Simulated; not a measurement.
A first try at a ladder of basis sets of C2H2F, SMILES [CH]=CF, using the program, Python API.

The script, `c2h2f_basis.py`:
```python
"""Basis-set convergence for C2H2F."""

import warnings

import dft as az

warnings.simplefilter("ignore", az.DeckWarning)

geometry_ang = [
    ("C", [0.2986, -0.8282, 0.1703]),
    ("C", [-0.222, 0.4023, -0.0408]),
    ("F", [0.375, 1.2923, -0.8484]),
    ("H", [0.7196, -1.7491, 0.3112]),
    ("H", [-3.46392, 2.51504, 1.14223]),
]
geometry = az.Crystal.molecule()
for symbol, xyz in geometry_ang:
    geometry = geometry.atom(symbol, xyz)

setup = (
    geometry.calculation()
    .functional("b3lyp")
    .spin("collinear", total=1)
)

energies = {}
for basis in ["STO-3G", "6-31G", "6-31G*", "def2-SVP", "def2-SVPD", "def2-TZVP", "def2-TZVPP"]:
    data = setup.basis(gaussian=basis).run().report
    size = data["n_frozen"] + data["n_occupied"][0] + data["n_virtual"][0]
    energies[basis] = (data["reference_energy_ev"] / 27.211386246, data["free_energy_ev"] / 27.211386246)
    print(f"{basis:14s} {size:4d} orbitals  reference {energies[basis][0]:14.6f} Ha  total {energies[basis][1]:14.6f} Ha")

last = energies["def2-TZVPP"][1]
for basis, (_, total) in energies.items():
    print(f"{basis:14s} lies {27.211386 * (total - last):9.4f} eV above def2-TZVPP")
```

Output of `python c2h2f_basis.py`:
```text
STO-3G           17 orbitals  reference    -174.525473 Ha  total    -174.525473 Ha
6-31G            31 orbitals  reference    -176.928023 Ha  total    -176.928023 Ha
6-31G*           49 orbitals  reference    -176.965146 Ha  total    -176.965146 Ha
def2-SVP         52 orbitals  reference    -176.838137 Ha  total    -176.838137 Ha
def2-SVPD        79 orbitals  reference    -176.851364 Ha  total    -176.851364 Ha
def2-TZVP       105 orbitals  reference    -177.049926 Ha  total    -177.049926 Ha
def2-TZVPP      121 orbitals  reference    -177.050480 Ha  total    -177.050480 Ha
STO-3G         lies   68.7089 eV above def2-TZVPP
6-31G          lies    3.3322 eV above def2-TZVPP
6-31G*         lies    2.3221 eV above def2-TZVPP
def2-SVP       lies    5.7781 eV above def2-TZVPP
def2-SVPD      lies    5.4182 eV above def2-TZVPP
def2-TZVP      lies    0.0151 eV above def2-TZVPP
def2-TZVPP     lies    0.0000 eV above def2-TZVPP
```

No error stopped it. What is wrong with the input all the same?

The fault: one atom is pulled far from the rest. Mended:

```diff
--- before
+++ after
@@ -13,3 +13,3 @@
     ("H", [0.7196, -1.7491, 0.3112]),
-    ("H", [-3.46392, 2.51504, 1.14223]),
+    ("H", [-1.1213, 0.8091, 0.3664]),
 ]
```

The mended script runs so:

Running `python c2h2f_basis.py` prints:
```text
STO-3G           17 orbitals  reference    -174.689161 Ha  total    -174.689161 Ha
6-31G            31 orbitals  reference    -177.079146 Ha  total    -177.079146 Ha
6-31G*           49 orbitals  reference    -177.116526 Ha  total    -177.116526 Ha
def2-SVP         52 orbitals  reference    -176.988112 Ha  total    -176.988112 Ha
def2-SVPD        79 orbitals  reference    -177.003436 Ha  total    -177.003436 Ha
def2-TZVP       105 orbitals  reference    -177.202545 Ha  total    -177.202545 Ha
def2-TZVPP      121 orbitals  reference    -177.203571 Ha  total    -177.203571 Ha
STO-3G         lies   68.4206 eV above def2-TZVPP
6-31G          lies    3.3858 eV above def2-TZVPP
6-31G*         lies    2.3686 eV above def2-TZVPP
def2-SVP       lies    5.8629 eV above def2-TZVPP
def2-SVPD      lies    5.4460 eV above def2-TZVPP
def2-TZVP      lies    0.0279 eV above def2-TZVPP
def2-TZVPP     lies    0.0000 eV above def2-TZVPP
```

Reading the output:
- The drop along the ladder measures the basis error, and is no property of the molecule.
- The geometry is a force-field or estimated start, not a minimum of this method, and the last set is no limit. Much of the fall in a total is atomic energy, which cancels in bond and reaction energies.
- The species is open-shell (spin multiplicity 2).
- b3lyp holds the VWN-RPA fit, as in Gaussian; the form of ORCA and Turbomole is b3lyp5.
- Totals across families of basis sets mostly measure their core functions.
- Wall time of the script: 11 s on 1 thread of Arm Neoverse V2, with other jobs on the host, peak memory 0.24 GiB.
